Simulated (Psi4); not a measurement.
**BH2 (boron dihydride): UCAM-B3LYP/def2-TZVPPD**

Aim: the vertical ionisation energy of BH2 (boron dihydride) at UCAM-B3LYP/def2-TZVPPD, from 2 runs. 

Program for the calculation: Psi4 1.11.

1 further run of the same task is left out (set aside as unsound or not needed).

## 1. The system as given

The species is BH2 (3 atoms), meant as a doublet with charge 0. As SMILES, `[BH2]`. The shape is that of a PBE0-D4/def2-TZVP optimisation.

Bond lengths: B1–H2 1.191 Å, B1–H3 1.191 Å. Angles: H2–B1–H3 129.4°.

## 2. Energy and gradient at UCAM-B3LYP/def2-TZVPPD

input.json reads:

```json
{
 "schema_name": "qcschema_input",
 "schema_version": 1,
 "molecule": {
  "schema_name": "qcschema_molecule",
  "schema_version": 2,
  "symbols": ["B", "H", "H"],
  "geometry": [0.5009097, -0.31683148, 0.24515417, 0.55193231, 1.91792084, 0.51183232, -1.05286091, -1.60108936, -0.75700539],
  "molecular_charge": 0,
  "molecular_multiplicity": 2,
  "fix_symmetry": "c1"
 },
 "driver": "gradient",
 "model": {
  "method": "cam-b3lyp",
  "basis": "def2-TZVPPD"
 },
 "keywords": {
  "reference": "uks",
  "puream": true,
  "e_convergence": 1e-09,
  "d_convergence": 1e-08,
  "scf_type": "pk",
  "dft_radial_points": 99,
  "dft_spherical_points": 590,
  "maxiter": 100
 }
}
```

On the command line:

```bash
$ psi4 --qcschema input.json -n 1 --memory 2200MB
```

stdout, cut to the lines that bear on the results:

```text
[...]
  Running in c1 symmetry.
[...]
  Nuclear repulsion =    4.687773208716163
[...]
  Multiplicity = 2
[...]
  Nalpha       = 4
  Nbeta        = 3
[...]
    Number of basis functions: 71
[...]
   @UKS iter   1:   -25.90170795061063   -5.54043e-01   2.13186e-03 DIIS/ADIIS
[...]
   @UKS iter   9:   -25.91701191328978   -9.43956e-12   5.15395e-09 DIIS
[...]
   @S^2 Observed:                7.514974791E-01
[...]
    Orbital Energies [Eh]
    ---------------------
    Alpha Occupied:
       1A     -6.868402     2A     -0.584012     3A     -0.446211
       4A     -0.275258
    Alpha Virtual:
       5A     -0.041070     6A      0.030767     7A      0.101999
       8A      0.113043     9A      0.126535    10A      0.129782
      11A      0.139469    12A      0.149470    13A      0.152735
      14A      0.183231    15A      0.214523    16A      0.257792
      17A      0.284431    18A      0.309458    19A      0.321186
      20A      0.328436    21A      0.334805    22A      0.403746
      23A      0.416113    24A      0.525134    25A      0.553496
[...]
  @UKS Final Energy:   -25.91701191328978
   => Energetics <=
    Nuclear Repulsion Energy =              4.6877732087161625
    One-Electron Energy =                 -42.9445552810192410
    Two-Electron Energy =                  15.6476780311785699
    DFT Exchange-Correlation Energy =      -3.3079078721652717
    Empirical Dispersion Energy =           0.0000000000000000
    VV10 Nonlocal Energy =                  0.0000000000000000
    Total Energy =                        -25.9170119132897838
[...]
 Multipole Moments:
 ------------------------------------------------------------------------------------
     Multipole            Electronic (a.u.)      Nuclear  (a.u.)        Total (a.u.)
 ------------------------------------------------------------------------------------
 L = 1.  Multiply by 2.5417464519 to convert [e a0] to [Debye]
 Dipole X            :          0.5977498           -0.7658046           -0.1680549
 Dipole Y            :         -0.3415369            0.4375592            0.0960223
 Dipole Z            :          0.0000003            0.0000000            0.0000003
 Magnitude           :                                                    0.1935529
[...]
  -Total Gradient:
     Atom            X                  Y                   Z
    ------   -----------------  -----------------  -----------------
       1        0.002333863460    -0.001333121966     0.000000049060
       2        0.000064784583     0.002821972412    -0.000000024531
       3       -0.002398523996    -0.001488921321    -0.000000024529
[...]
```

The result, in JSON:

```text
{
 "driver": "gradient",
 "model": {
  "method": "cam-b3lyp",
  "basis": "def2-TZVPPD"
 },
 "success": true,
 "return_result": [0.0023338634600595792, -0.0013331219660901172, 4.906045840962345e-08, 6.478458269964203e-05, 0.0028219724116001488, -2.4531251971629006e-08, -0.0023985239964520733, -0.0014889213207498753, -2.4529236834149778e-08],
 "properties": {
  "calcinfo_nbasis": 71,
  "calcinfo_nmo": 71,
  "calcinfo_nalpha": 4,
  "calcinfo_nbeta": 3,
  "calcinfo_natom": 3,
  "nuclear_repulsion_energy": 4.6877732087161625,
  "return_energy": -25.917011913289784,
  "return_gradient": [0.0023338634600595792, -0.0013331219660901172, 4.906045840962345e-08, 6.478458269964203e-05, 0.0028219724116001488, -2.4531251971629006e-08, -0.0023985239964520733, -0.0014889213207498753, -2.4529236834149778e-08],
  "scf_one_electron_energy": -42.94455528101924,
  "scf_two_electron_energy": 15.64767803117857,
  "scf_xc_energy": -3.3079078721652717,
  "scf_dipole_moment": [-0.16805485388763564, 0.09602231719863846, 3.360023144955874e-07],
  "scf_total_energy": -25.917011913289784,
  "scf_total_gradient": [0.0023338634600595792, -0.0013331219660901172, 4.906045840962345e-08, 6.478458269964203e-05, 0.0028219724116001488, -2.4531251971629006e-08, -0.0023985239964520733, -0.0014889213207498753, -2.4529236834149778e-08],
  "scf_iterations": 9
 }
}
```

Run time: 28 s. Hardware: 1 thread of Intel Xeon at 2.50GHz (Skylake/Cascade Lake), shared host; peak memory 0.63 GiB.

## 3. The singlet cation

calc.py reads:

```python
import psi4

psi4.set_memory('2200 MB')
psi4.set_num_threads(1)
psi4.core.set_output_file('output.dat', False)

mol = psi4.geometry("""
1 1
B      0.265070    -0.167660     0.129730
H      0.292070     1.014920     0.270850
H     -0.557150    -0.847260    -0.400590
units angstrom
symmetry c1
""")

psi4.set_options({
    'basis': 'def2-TZVPPD',
    'puream': True,
    'e_convergence': 1e-09,
    'd_convergence': 1e-08,
    'scf_type': 'pk',
    'dft_radial_points': 99,
    'dft_spherical_points': 590,
})

energy_value, wavefunction = psi4.gradient("CAM-B3LYP", return_wfn=True)
psi4.oeprop(wavefunction, "LOWDIN_CHARGES", "DIPOLE", "QUADRUPOLE")
print('gradient / Eh bohr^-1')
print(energy_value.np.round(6))
print(f'energy = {wavefunction.energy():.10f} Eh')
```

On the command line:

```bash
$ python calc.py
```

output.dat, cut to the lines that bear on the results:

```text
[...]
  Running in c1 symmetry.
[...]
  Nuclear repulsion =    4.687773207578663
[...]
  Multiplicity = 1
[...]
  Nalpha       = 3
  Nbeta        = 3
[...]
    Number of basis functions: 71
[...]
   @RKS iter   1:   -25.56021882331225   -2.12554e-01   1.88402e-03 DIIS/ADIIS
[...]
   @RKS iter   8:   -25.57833102355379   -2.07834e-12   1.09746e-09 DIIS
[...]
  @RKS Final Energy:   -25.57833102355379
   => Energetics <=
    Nuclear Repulsion Energy =              4.6877732075786627
    One-Electron Energy =                 -40.4290434191888224
    Two-Electron Energy =                  13.2980183574386572
    DFT Exchange-Correlation Energy =      -3.1350791693822901
    Empirical Dispersion Energy =           0.0000000000000000
    VV10 Nonlocal Energy =                  0.0000000000000000
    Total Energy =                        -25.5783310235537904
[...]
  -Total Gradient:
     Atom            X                  Y                   Z
    ------   -----------------  -----------------  -----------------
       1        0.055046989507    -0.031451945264     0.000000000000
       2       -0.032819670140     0.006456493575     0.000000000032
       3       -0.022227212759     0.024995390777    -0.000000000032
[...]
 Multipole Moments:
 ------------------------------------------------------------------------------------
     Multipole            Electronic (a.u.)      Nuclear  (a.u.)        Total (a.u.)
 ------------------------------------------------------------------------------------
 L = 1.  Multiply by 2.5417464519 to convert [e a0] to [Debye]
 Dipole X            :          0.9606845           -0.7658046            0.1948799
 Dipole Y            :         -0.5489084            0.4375592           -0.1113492
 Dipole Z            :          0.0000000           -0.0000000            0.0000000
 Magnitude           :                                                    0.2244478
 L = 2.  Multiply by 1.3450342976 to convert [e a0^2] to [Debye ang]
 Quadrupole XX       :         -6.0052676            3.1196193           -2.8856483
 Quadrupole XY       :         -3.0615451            2.9510010           -0.1105441
[...]
```

The script printed:

```text
gradient / Eh bohr^-1
[[ 0.055047 -0.031452  0.      ]
 [-0.03282   0.006456  0.      ]
 [-0.022227  0.024995 -0.      ]]
energy = -25.5783310236 Eh
```

Wall time 19 s (1 thread of Intel Xeon at 2.50GHz (Skylake/Cascade Lake), shared host); peak memory 0.63 GiB.

## 4. Summary of results

At UCAM-B3LYP/def2-TZVPPD:

```
                                          quantity         value
                         doublet BH2: total energy  -25.91701 Eh
                        doublet BH2: dipole moment        0.49 D
   doublet BH2: HOMO energy (highest over α and β)      -7.49 eV
    doublet BH2: LUMO energy (lowest over α and β)      -1.12 eV
                                 doublet BH2: ⟨S²⟩         0.751
             doublet BH2: largest force on an atom    0.145 eV/Å
                      singlet cation: total energy  -25.57833 Eh
                       singlet cation: HOMO energy     -21.23 eV
                       singlet cation: LUMO energy     -10.81 eV
                     singlet cation: HOMO–LUMO gap      10.43 eV
          singlet cation: largest force on an atom    3.260 eV/Å
vertical ionisation energy (to the singlet cation)      9.216 eV
```

The vertical ionisation energy comes to 9.22 eV (213 kcal/mol). 
